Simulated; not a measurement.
Candidate structures and what became of them. SH2. Multiplicity 1 throughout.

Level of theory: frozen-core CCSD(T)/def2-TZVP, restricted as run.

|  | start | first stationary point | final structure | point group | ΔE (kcal/mol) |
|---|---|---|---|---|---|
| A | bent 120 | minimum | same bonds, bent, 93° | C2v | 0.0 |
| B | linear | saddle of order 2 (D∞h; linear; against the end: sorted bond angles differing by up to 87°) | same bonds, bent, 93° | C2v | 0.0 |
| C | bent 90 | minimum | same bonds, bent, 93° | C2v | 0.0 |
| D | bent 150 | minimum | same bonds, bent, 93° | C2v | 0.0 |

A symmetric start tends to keep its symmetry and may stop on a saddle point; such points were followed down their imaginary modes. ΔE is the electronic energy of the final structure above the lowest one found. Bonds are judged by distance (1.2 times the sum of covalent radii, 1.32 for bridging hydrogen, 1.5 where pieces are held stiffly; atoms across a flat four-ring of two O, N, S or halogen bridges, and doubly bridged s-block atoms, are not joined). These are local relaxations, not a global search.
